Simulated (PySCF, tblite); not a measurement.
Isomers of C4H7FO, one GFN2-xTB conformer each. Single-point energies are computed at PBE0/pcSseg-1 (PySCF, gas phase, no added dispersion term), electronic only.

Problem. Rank them by PBE0/pcSseg-1 energy, lowest first (kcal/mol).
A. `[CH3:1][CH2:2][O:3]/[CH:4]=[CH:5]/[F:6]` with C1–C2–O3–C4 180°, C2–O3–C4–C5 0°
B. `[F:1][C@H:2]1[CH2:3][CH2:4][O:5][CH2:6]1` with F1–C2–C3–C4 104°, C2–C3–C4–O5 33°, C3–C4–O5–C6 -41°, C4–O5–C6–C2 31°
C. `[CH2:1]=[CH:2][CH2:3][O:4][CH2:5][F:6]` with C1–C2–C3–O4 -137°, C2–C3–O4–C5 178°, C3–O4–C5–F6 68°
D. `[CH3:1][C:2](=[O:3])[C@H:4]([CH3:5])[F:6]` with C1–C2–C4–C5 114°

Solution. D (0.0), B (9.8), C (27.0), A (29.5).

As drawn, the lowest has a C=O bond, which the highest lacks; the highest has a C=C bond outside aromatic rings, which the lowest lacks. GFN2-xTB itself gives, in the same order: 8.2, 0.0, 27.3, 22.0. GFN2-xTB puts F[C@H]1CCOC1 lowest instead; measured from each level's own lowest isomer, the values differ by up to 9.8 kcal/mol (F[C@H]1CCOC1: 0.0 against 9.8).

Problem. Which frontier levels, dipoles and rotational constants go with these structures?

Solution. 
```json
{"SMILES": "CC(=O)[C@H](C)F", "HOMO (eV, PBE0/pcSseg-1)": "-7.45", "LUMO (eV)": "-0.67", "dipole (D)": "1.30", "A, B, C (MHz)": "4757, 3208, 2210"}
{"SMILES": "F[C@H]1CCOC1", "HOMO (eV, PBE0/pcSseg-1)": "-7.57", "LUMO (eV)": "1.32", "dipole (D)": "1.22", "A, B, C (MHz)": "6344, 3317, 2560"}
{"SMILES": "C=CCOCF", "HOMO (eV, PBE0/pcSseg-1)": "-7.80", "LUMO (eV)": "0.09", "dipole (D)": "1.63", "A, B, C (MHz)": "14029, 1496, 1455"}
{"SMILES": "CCO/C=C/F", "HOMO (eV, PBE0/pcSseg-1)": "-6.57", "LUMO (eV)": "1.06", "dipole (D)": "2.40", "A, B, C (MHz)": "15655, 1458, 1356"}
```

Problem. What happens when harmonic zero-point energies from GFN2-xTB frequencies are added?

Solution. 
```csv
SMILES,ZPE (kcal/mol),electronic (kcal/mol),with ZPE (kcal/mol)
CC(=O)[C@H](C)F,64.2,0.0,0.0
F[C@H]1CCOC1,66.5,9.8,12.1
C=CCOCF,64.1,27.0,26.8
CCO/C=C/F,64.5,29.5,29.7
```

The zero-point energies span 2.4 kcal/mol. The order is unchanged.

Wall times with 13 atoms in the input, where recorded: PBE0/pcSseg-1 NMR shielding in PySCF (4 runs), 12 to 15 s each. They ran on one thread of Arm Neoverse V2 or Intel Xeon Platinum 8488C (where recorded). Each time covers all that its run computed. Some hosts were shared with other jobs.
